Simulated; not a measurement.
System: HCl, charge 0, singlet. HCl (SMILES Cl).
B3LYP-D3(BJ)/def2-TZVP minimum from the program:
```
Cl
H 1 1.2820
```
Charge 0, spin multiplicity 1.

Property: enthalpy of formation at 298 K (by atomisation, with harmonic B3LYP-D3(BJ) thermal terms and the atoms' measured values of the G2/97 table; no spin-orbit terms), in kJ/mol. UHF or UKS for unpaired electrons; spin-orbit terms are left out. Correlated methods leave the cores frozen. Rows without X2C or -DK are non-relativistic. CBS(X,Y): correlation extrapolated as X^-3, Hartree-Fock from the larger set (Q,5: extrapolated as (X+1)exp(-9√X)). A bracket is a step between two methods taken in the basis named. Functionals run without relativity, which enters their misses. Double hybrids freeze cores in their MP2 part. 'core' is core correlation in cc-pwCVTZ (1s frozen past Ne), 'X2C' scalar relativity in cc-pVTZ-DK, both at CCSD(T). Full CI freezes restricted core orbitals, also for open shells; the composite that ends in it estimates full CI at the basis-set limit. For partners of very few electrons the exact lower level stands in for a higher one.

Compared with CCSD(T)/CBS(cc-pV(Q+d)Z,cc-pV(5+d)Z) + [CCSDT(Q) - CCSD(T)]/cc-pV(5+d)Z + [FCI - CCSDT(Q)]/cc-pV(D+d)Z + core + X2C: -96.4 kJ/mol.

Costs are rough ratios of core time, to one figure, on one kind of shared machine, summed over the single points of the molecules; atoms, geometries and frequencies are left out. The first row took roughly 1 core seconds; short runs hold start-up time.

| level | program | cost relative to the first row | difference (kJ/mol) |
|---|---|---|---|
| B2PLYP/def2-TZVPD | unnamed code | 1 | 14.4 |
| CCSD(T)/CBS(cc-pV(Q+d)Z,cc-pV(5+d)Z) + [CCSDT(Q) - CCSD(T)]/cc-pV(T+d)Z + core + X2C | unnamed code | 30 | 0.0 |
| CCSD(T)/CBS(cc-pV(Q+d)Z,cc-pV(5+d)Z) + [CCSDTQ - CCSD(T)]/cc-pV(D+d)Z + core + X2C | unnamed code | 40 | -0.3 |
| FCI/cc-pV(D+d)Z | unnamed code | 50 | 34.0 |
| CCSD(T)/CBS(cc-pV(Q+d)Z,cc-pV(5+d)Z) + [CCSDT(Q) - CCSD(T)]/cc-pV(T+d)Z + [FCI - CCSDT(Q)]/cc-pV(D+d)Z + core + X2C | unnamed code | 80 | -0.1 |
| CCSD(T)/CBS(cc-pV(Q+d)Z,cc-pV(5+d)Z) + [CCSDT(Q) - CCSD(T)]/cc-pV(Q+d)Z + [CCSDTQ - CCSDT(Q)]/cc-pV(T+d)Z + core + X2C | unnamed code | 300 | 0.1 |
| CCSD(T)/CBS(cc-pV(Q+d)Z,cc-pV(5+d)Z) + [CCSDT(Q) - CCSD(T)]/cc-pV(5+d)Z + [CCSDTQ - CCSDT(Q)]/cc-pV(D+d)Z + core + X2C | unnamed code | 400 | 0.1 |

The dearest row costs roughly 400 times the first. Costs within a factor of two don't rank. The table holds for this case alone.
